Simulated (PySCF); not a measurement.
**O2F (SMILES [O]OF): levels of theory compared**

Aim: a comparison of 6 runs (U-r2SCAN/def2-TZVPPD, U-wB97X/def2-TZVPPD, UBLYP/def2-TZVPPD, UCAM-B3LYP/def2-TZVPPD, UM06-2X/def2-TZVPPD, UPBE0/def2-TZVPPD) of O2F. Input form: a Python script.

Program for the calculation: PySCF 2.14.0.

2 further runs of the same task are left out: 2 set aside as unsound or not needed. Runs told in other sessions of the task aren't counted.

## 1. The molecule

O2F: 3 atoms, total charge 0, spin state doublet. SMILES: `[O]OF`. The O2–F3 distance was set to 1.563 Å, away from the relaxed value.

Bond lengths: O1–O2 1.373 Å. A long bond or contact: O2–F3 1.563 Å.

## 2. A single-point energy at U-r2SCAN/def2-TZVPPD (run 1)

File run.py:

```python
from pyscf import gto, dft

molecule = gto.M(
    atom='''
O      1.073544    -0.409547     0.547016
O      0.124690     0.486900     0.122000
F     -1.074440    -0.194290    -0.613560
''',
    basis='def2-tzvppd',
    charge=0,
    spin=1,
    verbose=3,
    max_memory=1860,
)

mf = dft.UKS(molecule)
mf.xc = 'r2scan'
mf.grids.level = 5
mf.conv_tol = 1e-10
mf.kernel()
if not mf.converged:
    mf = mf.newton().run(mf.mo_coeff, mf.mo_occ)

e_final = mf.e_tot
print('E(%s) = %.9f' % ('R2SCAN', e_final))
```

Launch:

```sh
OMP_NUM_THREADS=1 python run.py
```

What it wrote:

```text
WARN: HOMO -0.27088325138125 >= LUMO -0.270883251381235

converged SCF energy = -250.054293829675  <S^2> = 0.76885441  2S+1 = 2.0187664
E(R2SCAN) = -250.054293830
```

It took 69 s on 1 thread of Arm Neoverse V2, shared host; peak memory 0.71 GiB.

## 3. The energy at U-wB97X/def2-TZVPPD (run 2)

File input.py:

```python
from pyscf import gto, dft

mol = gto.M(
    atom='''
O      2.028704    -0.773932     1.033710
O      0.235630     0.920108     0.230547
F     -2.030397    -0.367155    -1.159460
''',
    unit='bohr',
    charge=0,
    max_memory=1860,
    basis='def2-tzvppd',
    verbose=4,
    spin=1,
)

ks = dft.UKS(mol, xc='wb97x')
ks.conv_tol = 1e-10
ks.grids.level = 5
ks.kernel()
if not ks.converged:
    ks = ks.newton().run(ks.mo_coeff, ks.mo_occ)

e_tot = ks.e_tot
print('Final energy', e_tot)
```

Launch:

```sh
OMP_NUM_THREADS=1 python input.py
```

What it wrote:

```text
PySCF version 2.14.0

[INPUT] num. atoms = 3
[INPUT] num. electrons = 25
[INPUT] charge = 0
[INPUT] spin (= nelec alpha-beta = 2S) = 1
[INPUT] symmetry False subgroup None
[INPUT] Mole.unit = bohr
[INPUT] Symbol           X                Y                Z      unit          X                Y                Z       unit  Magmom
[INPUT]  1 O      1.073543924502  -0.409547177202   0.547015774700 AA    2.028704000000  -0.773932000000   1.033710000000 Bohr   0.0
[INPUT]  2 O      0.124690026209   0.486900185185   0.122000218446 AA    0.235630000000   0.920108000000   0.230547000000 Bohr   0.0
[INPUT]  3 F     -1.074439821520  -0.194290058875  -0.613559808973 AA   -2.030397000000  -0.367155000000  -1.159460000000 Bohr   0.0

nuclear repulsion = 64.5922591391485
number of shells = 42
number of NR pGTOs = 165
number of NR cGTOs = 120
basis = def2-tzvppd
ecp = {}

[... 33 lines left out ...]
WARN: HOMO -0.280844132298213 >= LUMO -0.280844132298242
[... 86 lines left out ...]
converged SCF energy = -250.080708110778  <S^2> = 0.78527148  2S+1 = 2.0349658
Final energy -250.08070811077766
```

Run time: 52 s. Hardware: 1 thread of Arm Neoverse V2, shared host; peak memory 0.65 GiB.

Run 3 isn't shown in full; the table further down has it.

## 4. The energy at UCAM-B3LYP/def2-TZVPPD (run 4)

File geometry.xyz:

```xyz
3

O      1.073544    -0.409547     0.547016
O      0.124690     0.486900     0.122000
F     -1.074440    -0.194290    -0.613560
```

File run.py:

```python
from pyscf import gto, dft

mol = gto.Mole()
mol.atom = 'geometry.xyz'
mol.max_memory = 1860
mol.verbose = 3
mol.basis = 'def2-tzvppd'
mol.spin = 1
mol.build()

calc0 = dft.UKS(mol)
calc0.xc = 'cam-b3lyp'
calc0.grids.level = 5
calc0.conv_tol = 1e-10
calc0.kernel()
if not calc0.converged:
    calc0 = calc0.newton().run(calc0.mo_coeff, calc0.mo_occ)

e_final = calc0.e_tot
print('Final energy', e_final)
```

Launch:

```sh
OMP_NUM_THREADS=1 python run.py
```

What it wrote:

```text
WARN: HOMO -0.281736408064688 >= LUMO -0.281736408064674

converged SCF energy = -250.077773743392  <S^2> = 0.78287016  2S+1 = 2.0326044
Final energy -250.07777374339219
```

Run time: 53 s. Hardware: 1 thread of Arm Neoverse V2, shared host; peak memory 0.65 GiB.

Run 5 isn't shown in full; the table further down has it.

## 5. A single-point energy at UPBE0/def2-TZVPPD (run 6)

File mol.xyz:

```xyz
3
FO2
O      1.073544    -0.409547     0.547016
O      0.124690     0.486900     0.122000
F     -1.074440    -0.194290    -0.613560
```

File calc.py:

```python
from pyscf import gto, dft

mol = gto.M(
    atom='mol.xyz',
    basis='def2-tzvppd',
    spin=1,
    max_memory=1860,
    verbose=3,
)

mf = dft.UKS(mol)
mf.xc = 'pbe0'
mf.grids.level = 5
mf.conv_tol = 1e-10
mf.kernel()
if not mf.converged:
    mf = mf.newton().run(mf.mo_coeff, mf.mo_occ)

energy = mf.e_tot
print('E = %.10f Eh' % energy)
```

Launch:

```sh
OMP_NUM_THREADS=1 python calc.py
```

What it wrote:

```text
WARN: HOMO -0.272917921655996 >= LUMO -0.272917921656003

converged SCF energy = -249.896547101946  <S^2> = 0.77738133  2S+1 = 2.0271964
E = -249.8965471019 Eh
```

Run time: 35 s. Hardware: 1 thread of Arm Neoverse V2, shared host; peak memory 0.65 GiB.

## 6. Overview of the runs

```csv
run,level,energy (Eh),dipole moment (D),HOMO energy (eV),LUMO energy (eV),wall time
1,U-r2SCAN/def2-TZVPPD,-250.054294,0.96,-8.88,-6.20,69 s
2,U-wB97X/def2-TZVPPD,-250.080708,0.93,-13.06,-2.65,52 s
3,UBLYP/def2-TZVPPD,-250.174538,0.93,-8.26,-6.53,23 s
4,UCAM-B3LYP/def2-TZVPPD,-250.077774,0.94,-12.18,-3.90,53 s
5,UM06-2X/def2-TZVPPD,-250.032487,0.90,-12.22,-3.89,85 s
6,UPBE0/def2-TZVPPD,-249.896547,0.94,-10.55,-5.06,35 s
```

## 7. Outcome

| quantity | value |
| --- | --- |
| run 6: total energy | -249.89655 Eh |
| run 6: dipole moment | 0.94 D |
| run 6: HOMO energy (highest over α and β) | -10.55 eV |
| run 6: LUMO energy (lowest over α and β) | -5.06 eV |
| run 6: ⟨S²⟩ | 0.777 |

What this shows: The dipole moment (its size) runs from 0.90 D (UM06-2X/def2-TZVPPD) to 0.96 D (U-r2SCAN/def2-TZVPPD). Totals of different functionals can't be ranked against each other. All runs together took 5.3 min, the longest 85 s.
